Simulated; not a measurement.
Program: an electronic-structure code.

Input file:

```yaml
crystal:
  periodic: [false, false, false]
  atoms:
    - { symbol: Al, position_ang: [-1.076624, 0.324225, -1.086897] }
    - { symbol: S, position_ang: [0.48838, 1.690124, -2.013307] }
    - { symbol: H, position_ang: [-1.111653, -1.15348, -1.712639] }
    - { symbol: H, position_ang: [-2.078995, 0.95691, 0.003645] }
    - { symbol: H, position_ang: [1.289491, -0.195937, 0.632605] }
    - { symbol: C, position_ang: [0.713809, -0.933226, 1.216371] }
    - { symbol: H, position_ang: [0.187299, 2.853827, -1.315888] }
    - { symbol: H, position_ang: [1.279515, -1.174875, 2.129194] }
    - { symbol: H, position_ang: [0.570827, -1.85065, 0.625809] }
    - { symbol: H, position_ang: [-0.262047, -0.517017, 1.521108] }
magnetization:
  spin_polarized: true
basis:
  gaussian: { orbitals: "6-31G" }
hamiltonian:
  xc: pbe
  dispersion: d4
neb:
  order_check: false
  images: 9
  f_tol: 0.05
  max_iterations: 8
  optimiser: fire
  climbing: immediate
  final_atoms:
    - { symbol: Al, position: [-1.073572, -0.2381846, -0.33311382] }
    - { symbol: S, position: [0.63155899, 1.44559238, -1.52055264] }
    - { symbol: H, position: [-1.24148841, -1.17886855, -1.65168408] }
    - { symbol: H, position: [-2.18852365, 0.91586886, -0.05491814] }
    - { symbol: H, position: [1.78833191, 0.67938083, -1.59344456] }
    - { symbol: C, position: [0.08612941, -0.85670569, 1.1685217] }
    - { symbol: H, position: [1.07786311, 2.20970508, -0.44940099] }
    - { symbol: H, position: [0.39816127, -0.02311191, 1.82447146] }
    - { symbol: H, position: [0.9913038, -1.37928555, 0.80794318] }
    - { symbol: H, position: [-0.46976242, -1.57448985, 1.80217888] }
  initial_path: idpp
```

Run as:

```bash
$ dft run input.yaml --threads 1 --pin off --max-ram 2048MiB --backend cpu --events-out ev --progress --plain --runs-dir out
```

Question: What happens when this is run?

Answer: The program refused the input.

```
Error: 10 input errors — fix all and re-run
  1. invalid value for `neb.final_atoms`: atom 0 takes position alone, and under basis.gaussian position_ang alone
  2. invalid value for `neb.final_atoms`: atom 1 takes position alone, and under basis.gaussian position_ang alone
  3. invalid value for `neb.final_atoms`: atom 2 takes position alone, and under basis.gaussian position_ang alone
  4. invalid value for `neb.final_atoms`: atom 3 takes position alone, and under basis.gaussian position_ang alone
  5. invalid value for `neb.final_atoms`: atom 4 takes position alone, and under basis.gaussian position_ang alone
  6. invalid value for `neb.final_atoms`: atom 5 takes position alone, and under basis.gaussian position_ang alone
  7. invalid value for `neb.final_atoms`: atom 6 takes position alone, and under basis.gaussian position_ang alone
  8. invalid value for `neb.final_atoms`: atom 7 takes position alone, and under basis.gaussian position_ang alone
  9. invalid value for `neb.final_atoms`: atom 8 takes position alone, and under basis.gaussian position_ang alone
 10. invalid value for `neb.final_atoms`: atom 9 takes position alone, and under basis.gaussian position_ang alone
```

The PBE-D4/6-31G path search behind this (10 atoms in its input) lasted 0.02 s of wall time on one thread of Arm Neoverse V2. The host was shared with other jobs. The program was a development build.
